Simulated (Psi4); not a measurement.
Pair of molecules, SMILES F with SMILES F (the first has 2 atoms); geometry from B3LYP-D3(BJ)/def2-TZVP, rigid monomers moved along the line of their centres of mass till F1···H4 is 2.52 Å.
(charge 0, multiplicity 1):
| atom | x (Å) | y (Å) | z (Å) |
|---|---|---|---|
| F | -0.0019 | -0.0457 | 0.2412 |
| H | -0.5306 | -0.7020 | -0.1468 |
| F | -0.1707 | -0.4023 | 3.6556 |
| H | -0.0255 | -0.1805 | 2.7623 |

Level of theory: SAPT0/jun-cc-pV(D+d)Z (Psi4).

Which attractive term is largest, and how does the interaction split up?

electrostatics -2.80, exchange 0.31, induction -0.22, dispersion -0.15, total -2.87 kcal/mol; the largest attraction is electrostatics.
